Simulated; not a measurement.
The same path of C$_{2}$H$_{4}$ClF (8 atoms, charge 0, multiplicity 1) was run twice with different band settings. Lost on the way: Cl1–C2, C5–H8. Made: Cl1–H8.

These are results of an electronic-structure code, RKS B3LYP-D4/STO-3G, not measurements.

Relaxed end points:

```xyz
8
Properties=species:S:1:pos:R:3
Cl -1.652 -1.304 0.515
C -0.623 0.012 -0.390
F -0.481 -0.344 -1.718
H -1.235 0.947 -0.289
C 0.754 0.145 0.341
H 1.305 -0.805 0.289
H 1.347 0.938 -0.144
H 0.585 0.411 1.395
```

```xyz
8
Properties=species:S:1:pos:R:3
Cl -1.066 -1.294 2.122
C -0.233 0.460 -0.958
F -0.522 -0.378 -1.985
H -0.861 1.378 -0.923
C 0.702 0.184 -0.005
H 1.375 -0.676 -0.106
H 0.965 0.953 0.728
H -0.361 -0.628 1.127
```

Common settings: movable images 7; climbing image yes; spring 5.0 eV/Å²; start path through a guess of the saddle point; force threshold 0.03 eV/Å; iteration limit 60; end points relaxed.

| run | optimiser | largest step |
| --- | --- | --- |
| 1 | quadratic models (default) | default |
| 2 | fire | 0.5 Å |

(1) What does each run give, and how far can it be trusted?

Results:

(1) Run 1: converged after 11 iterations, highest image 2.961 eV above the first end. Neighbouring images differ by up to 1.7 eV, so the band resolves the path poorly. A vibrational analysis at the climbing image gives one clearly imaginary mode, 1461i cm⁻¹: a first-order saddle point.
Run 2: converged after 48 iterations, highest image 2.961 eV above the first end. Neighbouring images differ by up to 1.6 eV, so the band resolves the path poorly. Another band between the same ends (7 images) ends at a top of the same energy, where a vibrational analysis finds 1 clearly imaginary mode.
The orbitals stay closed-shell, which can raise the energy where a bond breaks towards radicals; this wasn't checked here. Limits of this set-up: minimal basis.

Wall-clock times: B3LYP-D4/STO-3G relaxation (2 runs, 8 atoms), 15 to 20 s each; B3LYP-D4/STO-3G vibrational analysis, 43 s; B3LYP-D4/STO-3G path search (2 runs, 8 atoms), 1.7 to 6.7 min each. They ran on one thread of Arm Neoverse V1. Launch command: `dft run input.yaml --threads 1 --pin off --max-ram 2048MiB --backend cpu --events-out ev --progress --plain --runs-dir out`. This isn't a like-for-like benchmark. The hosts were shared, so the times are rough. The program was a development build.
